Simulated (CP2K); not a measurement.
# CH6B2 (SMILES BBC): PM3

Aim: the vertical singlet–triplet gap of CH6B2 at PM3, from 2 runs. 

Program for the calculation: CP2K 2026.2.

1 further run of the same task is left out (it didn't finish).

## (1) The structure to begin with

CH6B2 has 9 atoms, charge 0, and is taken as a singlet. As SMILES, `BBC`. The coordinates come from a GFN2-xTB relaxation.

Bond lengths: B1–B2 1.624 Å, B2–C3 1.584 Å, B1–H4 1.174 Å, B1–H5 1.174 Å, B2–H6 1.180 Å, C3–H7 1.087 Å, C3–H8 1.091 Å, C3–H9 1.089 Å. Some angles: B1–B2–C3 124.5°, B1–B2–H6 121.2°, C3–B2–H6 114.3°, B2–B1–H4 122.7°, B2–B1–H5 122.9°, B2–C3–H7 115.0°, B2–C3–H8 107.7°, B2–C3–H9 112.4°, H4–B1–H5 114.4°, H7–C3–H8 107.2°.

## (2) Energy and gradient at PM3

qs.inp reads:

```
&GLOBAL
   PROJECT qs
   RUN_TYPE ENERGY_FORCE
   PRINT_LEVEL MEDIUM
&END GLOBAL

&FORCE_EVAL
   METHOD QS
   &DFT
      &QS
         METHOD PM3
         EPS_DEFAULT 1.0E-10
         &SE
            &COULOMB
               CUTOFF [angstrom] 50
               RC_RANGE [angstrom] 0
            &END COULOMB
            &EXCHANGE
               CUTOFF [angstrom] 50
               RC_RANGE [angstrom] 0
            &END EXCHANGE
         &END SE
      &END QS
      &POISSON
         PERIODIC NONE
         POISSON_SOLVER ANALYTIC
      &END POISSON
      &SCF
         SCF_GUESS ATOMIC
         EPS_SCF 1.0E-07
         MAX_SCF 100
         ADDED_MOS 8
         &DIAGONALIZATION
            ALGORITHM STANDARD
         &END DIAGONALIZATION
         &MIXING
            METHOD DIRECT_P_MIXING
            ALPHA 0.4
         &END MIXING
      &END SCF
      &PRINT
         &MOMENTS
            PERIODIC F
            REFERENCE COM
            MAX_MOMENT 1
         &END MOMENTS
         &MO ON
            ENERGIES T
            OCCUPATION_NUMBERS T
            NDIGITS 6
            &EACH
               QS_SCF 0
            &END EACH
            ADD_LAST NUMERIC
         &END MO
         &HIRSHFELD OFF
         &END HIRSHFELD
      &END PRINT
   &END DFT
   &SUBSYS
      &CELL
         ABC 18.9 18.8 20.3
         PERIODIC NONE
      &END CELL
      &COORD
         UNIT bohr
         B     -1.2478617     1.4993843    -2.2998345
         B      0.5942055     0.9335625     0.0876455
         C      0.5603227    -1.5931147     1.6930812
         H     -0.7253714     0.9303122    -4.3798749
         H     -3.1935994     2.5467839    -2.0989377
         H      2.1391889     2.4079835     0.7288485
         H     -1.0850807    -2.7877429     1.3954116
         H      2.2186141    -2.6972061     1.1618603
         H      0.7395821    -1.2399438     3.7118190
      &END COORD
      &TOPOLOGY
         &CENTER_COORDINATES
         &END CENTER_COORDINATES
      &END TOPOLOGY
   &END SUBSYS
   &PRINT
      &FORCES ON
      &END FORCES
   &END PRINT
&END FORCE_EVAL
```

Started as:

```sh
$ OMP_NUM_THREADS=1 cp2k.psmp -i qs.inp > qs.out 2>&1
```

The program printed:

```text
CP2K| version string:                                       CP2K version 2026.2
[...]
 GLOBAL| Method name                                                        CP2K
[...]
 GLOBAL| Run type                                                   ENERGY_FORCE
[...]
                             - Atoms:                                          9
[...]
                             - Spherical basis functions:                     18
[...]
 Number of electrons:                                                         16
[...]
     1 P_Mix/Diag. 0.40E+00    0.0     0.84911044        -7.6618910423 -7.66E+00
[...]
    23 DIIS/Diag.  0.48E-07    0.0     0.00000005       -11.9849885135 -5.68E-14
  *** SCF run converged in    23 steps ***
  Core-core repulsion energy [eV]:                            656.48044307110206
  Core Hamiltonian energy [eV]:                              -458.75528652139451
  Two-electron integral energy [eV]:                        -1047.70655901517216
  Electronic energy [eV]:                                    -982.60856602898048
  Total energy [eV]:                                         -326.12812295787859
  Atomic reference energy [eV]:                               326.62515542488768
  Heat of formation [kcal/mol]:                                11.46184188759044
[...]
 SE_DIPOLE| Moment [Debye]         -0.05143081       0.19881397      -0.10012516
 SE_DIPOLE| Derivative [a.u.]       0.00000000       0.00000000       0.00000000
 ENERGY| Total FORCE_EVAL ( QS ) energy [hartree]            -11.984988513522499
 FORCES| Atomic forces [hartree/bohr]
 FORCES|   Atom     x               y               z               |f|
 FORCES|      1  9.75420125E-03 -2.43191746E-03  1.25535979E-02   1.60826454E-02
 FORCES|      2 -9.19725687E-03 -1.83259400E-02  2.92746726E-03   2.07123074E-02
 FORCES|      3  5.31470041E-04  9.19216467E-03 -1.19571048E-02   1.50914117E-02
 FORCES|      4  3.45921533E-03 -2.25653713E-03 -6.07457507E-04   4.17458203E-03
 FORCES|      5 -1.37315653E-03  8.22453377E-04  3.90938795E-03   4.22437008E-03
 FORCES|      6  5.17553385E-04  7.26338031E-03 -3.95581129E-03   8.28691728E-03
 FORCES|      7 -4.06717495E-03  1.32138993E-03 -1.81908475E-03   4.64726293E-03
 FORCES|      8  2.44420946E-03 -1.38207487E-04 -3.25275756E-03   4.07108007E-03
 FORCES|      9 -2.06906113E-03  4.55321383E-03  2.20176287E-03   5.46447892E-03
 FORCES| Sum     2.85362012E-16 -1.35308431E-16  2.08166817E-17
 FORCES| Total atomic force                                       3.16501475E-16
[...]
```

Run time: 0.31 s. Hardware: 1 thread of Arm Neoverse V2, shared host.

## (3) The triplet at the same level

mol.inp reads:

```
&GLOBAL
  PROJECT_NAME mol
  RUN_TYPE ENERGY_FORCE
  PRINT_LEVEL MEDIUM
&END GLOBAL

&FORCE_EVAL
  METHOD Quickstep
  &DFT
    MULTIPLICITY 3
    SPIN_POLARIZED T
    &QS
      METHOD PM3
      EPS_DEFAULT 1.0E-10
      &SE
        &COULOMB
          CUTOFF [angstrom] 50
          RC_RANGE [angstrom] 0
        &END COULOMB
        &EXCHANGE
          CUTOFF [angstrom] 50
          RC_RANGE [angstrom] 0
        &END EXCHANGE
      &END SE
    &END QS
    &POISSON
      PERIODIC NONE
      POISSON_SOLVER ANALYTIC
    &END POISSON
    # SCF settings
    &SCF
      SCF_GUESS ATOMIC
      EPS_SCF 1.0E-07
      MAX_SCF 150
      ADDED_MOS 8
      &DIAGONALIZATION
        ALGORITHM STANDARD
      &END DIAGONALIZATION
      &MIXING
        METHOD DIRECT_P_MIXING
        ALPHA 0.4
      &END MIXING
    &END SCF
    # extra output
    &PRINT
      &MOMENTS
        PERIODIC F
        REFERENCE COM
        MAX_MOMENT 1
      &END MOMENTS
      &MO ON
        ENERGIES T
        OCCUPATION_NUMBERS T
        NDIGITS 6
        &EACH
          QS_SCF 0
        &END EACH
        ADD_LAST NUMERIC
      &END MO
      &HIRSHFELD OFF
      &END HIRSHFELD
    &END PRINT
  &END DFT
  # atoms, cell and kinds
  &SUBSYS
    &CELL
      ABC 18.9 18.8 20.3
      PERIODIC NONE
    &END CELL
    &COORD
      UNIT bohr
      B     -1.2478617     1.4993843    -2.2998345
      B      0.5942055     0.9335625     0.0876455
      C      0.5603227    -1.5931147     1.6930812
      H     -0.7253714     0.9303122    -4.3798749
      H     -3.1935994     2.5467839    -2.0989377
      H      2.1391889     2.4079835     0.7288485
      H     -1.0850807    -2.7877429     1.3954116
      H      2.2186141    -2.6972061     1.1618603
      H      0.7395821    -1.2399438     3.7118190
    &END COORD
    &TOPOLOGY
      &CENTER_COORDINATES
      &END CENTER_COORDINATES
    &END TOPOLOGY
  &END SUBSYS
  &PRINT
    &FORCES ON
    &END FORCES
  &END PRINT
&END FORCE_EVAL
```

Started as:

```sh
$ OMP_NUM_THREADS=1 cp2k.psmp -i mol.inp > mol.out 2>&1
```

The program printed:

```text
CP2K| version string:                                       CP2K version 2026.2
[...]
 GLOBAL| Method name                                                        CP2K
[...]
 GLOBAL| Run type                                                   ENERGY_FORCE
[...]
                             - Atoms:                                          9
[...]
                             - Spherical basis functions:                     18
[...]
 Number of electrons:                                                          9
[...]
     1 P_Mix/Diag. 0.40E+00    0.0     0.42338619        -7.6618910423 -7.66E+00
[...]
    55 DIIS/Diag.  0.97E-07    0.0     0.00000010       -11.8347967249 -1.85E-13
  *** SCF run converged in    55 steps ***
  Core-core repulsion energy [eV]:                            656.48044307110206
  Core Hamiltonian energy [eV]:                              -455.65192684152044
  Two-electron integral energy [eV]:                        -1045.73942555294070
  Electronic energy [eV]:                                    -978.52163961799090
  Total energy [eV]:                                         -322.04119654688873
  Atomic reference energy [eV]:                               326.62515542488768
  Heat of formation [kcal/mol]:                               105.70861134082645
[...]
 SE_DIPOLE| Moment [Debye]          1.12899879       0.18068791       1.13030484
 SE_DIPOLE| Derivative [a.u.]       0.00000000       0.00000000       0.00000000
 ENERGY| Total FORCE_EVAL ( QS ) energy [hartree]            -11.834796724948678
 FORCES| Atomic forces [hartree/bohr]
 FORCES|   Atom     x               y               z               |f|
 FORCES|      1 -5.28493699E-03  1.71325980E-02 -1.72889703E-02   2.49071268E-02
 FORCES|      2 -2.14020821E-03 -6.47647374E-02  4.41265064E-02   7.83977057E-02
 FORCES|      3  8.77376940E-03  2.63464975E-02 -1.82509991E-02   3.32297447E-02
 FORCES|      4  4.49935327E-03 -4.50686786E-03 -8.93081619E-04   6.43067901E-03
 FORCES|      5 -2.67405981E-03  3.63266787E-04  5.73671385E-03   6.33975113E-03
 FORCES|      6  3.07739359E-03  1.94199889E-02 -9.47521260E-03   2.18262680E-02
 FORCES|      7 -6.70485358E-03  3.39255595E-03 -4.04214479E-03   8.53249271E-03
 FORCES|      8  2.92828475E-03 -1.39146700E-03 -2.87034706E-03   4.33011827E-03
 FORCES|      9 -2.47474241E-03  4.00816504E-03  2.95753523E-03   5.56208159E-03
 FORCES| Sum     9.97465999E-17  1.66533454E-16 -1.38777878E-16
 FORCES| Total atomic force                                       2.38625386E-16
[...]
```

Wall time 0.34 s (1 thread of Arm Neoverse V2, shared host).

## (4) Outcome

Level: PM3.

| quantity | value |
| --- | --- |
| singlet: total energy | -11.98499 Eh |
| singlet: dipole moment | 0.23 D |
| singlet: HOMO energy | -10.64 eV |
| singlet: LUMO energy | 0.75 eV |
| singlet: HOMO–LUMO gap | 11.39 eV |
| singlet: heat of formation at this unrelaxed shape | 11.5 kcal/mol |
| singlet: largest force on an atom | 1.065 eV/Å |
| triplet: total energy | -11.83480 Eh |
| triplet: dipole moment | 1.61 D |
| triplet: HOMO energy (highest over α and β) | -6.68 eV |
| triplet: LUMO energy (lowest over α and β) | -3.40 eV |
| triplet: heat of formation at this unrelaxed shape | 105.7 kcal/mol |
| triplet: largest force on an atom | 4.031 eV/Å |
| vertical energy of the triplet above the singlet | 4.087 eV |

In words: At this shape the triplet lies 4.09 eV (94 kcal/mol) above the singlet. The largest force (singlet) is 1.07 eV/Å: the shape isn't a stationary point for this species at this level.
